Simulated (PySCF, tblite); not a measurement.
# C₃H₄BrFN₂, a complex of two parts: infrared bands, NMR shifts, interaction energy and spin-spin couplings, part 4 of 4

tblite 0.8.0 and PySCF 2.14.0. Atoms count from 0, parts from 1.

## 12. Results

This closing draws on all 4 parts.

| quantity | value |
| --- | --- |
| binding energy (GFN2-xTB) | -17.95 kcal/mol |
| strongest single infrared mode (GFN2-xTB) | 431 cm⁻¹ |
| ¹³C shifts against TMS (PBE0/pcSseg-1) | 142.1, 132.8, 113.2 ppm |
| ¹H shifts against TMS (PBE0/pcSseg-1) | 9.67, 7.77, 7.57, 6.61 ppm |
| ⁷⁹Br shifts against HBr (PBE0/pcSseg-1) | 2341 ppm |
| ¹⁹F shifts against CFCl3 (PBE0/pcSseg-1) | -260.1 ppm |
| ¹⁵N shifts against NH3 (PBE0/pcSseg-1) | 297.8, 218.6 ppm |
| largest proton shift on binding | H7, +0.14 ppm |
| interaction energy, counterpoise (PBE0-D3(BJ)/def2-SVPD) | -23.54 kcal/mol |
| superposition error | 1.84 kcal/mol |
| binding energy (with deformation) | -19.31 kcal/mol |
| ΔG of binding, 298 K, 1 atm (xTB thermal terms) | -8.5 kcal/mol |
| largest coupling of the table (B3LYP/pcSseg-1+pcJ-1) | ¹J(C,H) C3–H8, 203.1 Hz |
| range of the shift of N4 | 255.3 to 297.8 ppm |
| range of the interaction energy over the runs of this table | -24.81 to -0.17 kcal/mol |

At its xTB geometry the search ends with the contact Br0···N4 (halogen bond, 2.27 Å); 4 starts can't prove it the lowest minimum. No mode is imaginary at GFN2-xTB; the softest lies at 48 cm⁻¹. At PBE0/pcSseg-1: Shielding is most anisotropic at Br0 (span 4290 ppm, paramagnetic term -2839 ppm). NICS(1)zz of -32 ppm above the planar ring from C2 marks a diatropic (aromatic) ring current. On binding (GIAO PBE0/pcSseg-1 NMR shielding, non-relativistic, gas phase), H7 moves most among the protons, 0.14 ppm downfield. With harmonic xTB thermal terms the free energy of binding in the gas phase is about -8.5 kcal/mol; soft modes make that rough. The geometry is that of tight binding, not a minimum at this level, so the binding values are rough. The interaction energy runs from -24.81 (TPSS-D3(BJ)/def2-SVPD) to -0.17 kcal/mol (minimum 2 of the search, PBE0-D3(BJ)/def2-SVPD). Spin-orbit coupling is left out, which matters for shieldings and couplings at and beside the heavy atoms.

Cost: 8 timed runs behind this (inputs of 11 atoms), wall time on one thread of Intel Xeon at 2.7 GHz. Of these: PBE0/pcSseg-1 NMR shielding in PySCF, 44 s. Each time covers all that its run computed. The hosts were shared with other jobs.
